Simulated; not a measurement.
Two isomers of C3H5NS: A = `C=C=NCS`, B = `C1=NCCS1`.

Isolated molecules relaxed with PBE0-D4/def2-TZVP; ΔE leaves out vibrations. CBS: MP2 limit from def2 TZ/QZ plus the TZ coupled-cluster correction, frozen cores. Functionals use def2-TZVPP. B3LYP here is the variant with VWN-RPA as its local correlation; programs differ in this. One conformer a species, not always the lowest.

Which isomer does CCSD(T)/CBS put lower? Give the gap. (Best estimate.)

Computed: B, by 132.9 kJ/mol.

Give E(B) − E(A) in kJ/mol with HF/def2-TZVPP, CCSD(T)/def2-TZVPP, r2SCAN-D4, MP2/def2-TZVPP, CCSD/def2-TZVPP, B3LYP, B2PLYP. (An estimate is asked.)

The calculation gave: HF/def2-TZVPP -104.9, CCSD(T)/def2-TZVPP -130.3, r2SCAN-D4 -123.9, MP2/def2-TZVPP -137.4, CCSD/def2-TZVPP -127.0, B3LYP -102.5, B2PLYP -115.5. None reverses the order clearly.

Largest T1 diagnostic: 0.014.

The D4 term adds −6.6 kJ/mol with B3LYP and −2.9 kJ/mol with PBE0; it sums over pairs of atoms, weighted by their polarisabilities, and B3LYP, whose exchange is more repulsive, gets the larger term. In def2-TZVPP, CCSD(T) changes the Hartree–Fock value by −25.4 kJ/mol (the triples alone add −3.2 kJ/mol) and MP2 changes it by −32.5 kJ/mol.

Wall-clock times of runs on species here (10 atoms): PBE0-D4/def2-TZVPP single point (2 runs), 2.6 to 3.1 s each; r2SCAN-D4/def2-TZVPP single point (2 runs), 4 to 4.5 s each; PBE0-D4/def2-TZVP relaxation (2 runs), 28 to 37 s each; CCSD(T)/def2-TZVPP single point (2 runs), 1.7 min each. They ran on 4 threads of Arm Neoverse V1. The hosts were shared, and the program was a development build.
